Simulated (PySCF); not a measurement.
## Telling isomers of C5H8 apart by NMR

All values are calculated (PySCF): geometry: GFN2-xTB, spin–spin couplings from B3LYP/pcJ-1 (spin–dipole term left out of most H,H and C,H couplings), shielding tensors at PBE0/pcSseg-1 (GIAO). No solvent, single conformer, rapidly exchanging positions averaged, no relativistic terms.

Scale: 1H (σref 31.72) and 13C (σref 186.93) vs TMS (reference shieldings calculated alike). Multiplet labels drop J under 1 Hz and among equivalent protons, and merge close values. Unscaled 3J(H,H) run several per cent high. Shifts are as computed. Against solution values, carbons near 30 ppm lie about +3 ppm off and those near 130 ppm about +5 ppm. Of 1211 compounds with measured shifts, 218 miss one by over three times the rms of a fit or turn the order of signals round; such compounds aren't used in these exercises. Across acyclic CH2–CH2 and CH–CH2 bonds, 3J(H,H) assumes equally populated rotamers.

(1) Tabulate the signals of `C#CCCC`, `C1CC12CC2`, `C=C1C[C@@H]1C`, `C=CCC=C` and their relative energies.

(2) What is the quickest way to tell C#CCCC from C1CC12CC2?

(3) What is the quickest way to tell C1CC12CC2 from C=C1C[C@@H]1C?

(4) What is the quickest way to tell C=C1C[C@@H]1C from C=CCC=C?

Results:

(1) 
| SMILES | carbon types | δC | δH | E rel. (kcal/mol) |
| --- | --- | --- | --- | --- |
| C#CCCC | 1×C 1×CH 2×CH2 1×CH3 | 89.2, 74.2, 28.6, 23.6, 17.1 | 2.14 (td, 2H), 1.66 (sext, 2H), 1.34 (t, 1H), 1.00 (t, 3H) | 10.2 |
| C1CC12CC2 | 1×C 4×CH2 | 10.1, 9.7 | 0.82 (s, 8H) | 9.1 |
| C=C1C[C@@H]1C | 1×C 1×CH 2×CH2 1×CH3 | 146.2, 109.3, 20.6, 14.0, 12.1 | 5.85 (td, 1H), 5.78 (q, 1H), 1.43 (m, 1H), 1.21 (m, 1H), 1.18 (d, 3H), 0.62 (m, 1H) | 8.2 |
| C=CCC=C | 2×CH 3×CH2 | 146.9, 122.0, 47.2 | 5.98 (ddt, 2H), 5.42 (dt, 2H), 5.28 (dt, 2H), 2.91 (t of quint, 2H) | 0.0 |

Energies are electronic energies at PBE0/pcSseg-1 on these geometries, without zero-point or thermal terms, each for the one conformer computed, which needn't be the lowest.

(2) Count the carbon signals: 5 against 2. The first has an alkyne carbon (C) at 89.2 ppm, the second a three-membered-ring carbon (C) at 10.1 ppm. In the proton spectra the most deshielded non-exchanging signals are 2.14 (td, J = 7.6, 3.7 Hz, 2H) and 0.82 (s, 8H).

(3) Count the carbon signals: 2 against 5. The first has a three-membered-ring carbon (C) at 10.1 ppm, the second a fully substituted alkene carbon (C) at 146.2 ppm. In the proton spectra the most deshielded non-exchanging signals are 0.82 (s, 8H) and 5.85 (td, J = 3.1, 2.1 Hz, 1H).

(4) Count the carbon signals: 5 against 3. The first has a fully substituted alkene carbon (C) at 146.2 ppm, the second an alkene CH at 146.9 ppm.

Wall time of the runs with 13 atoms in the input: PBE0/pcSseg-1 NMR shielding (3 runs), 8.8 to 12 s each; B3LYP/pcJ-1 indirect spin-spin coupling (4 runs), 20 to 49 s each. They ran on one thread (processor not recorded). Each time covers all that its run computed.
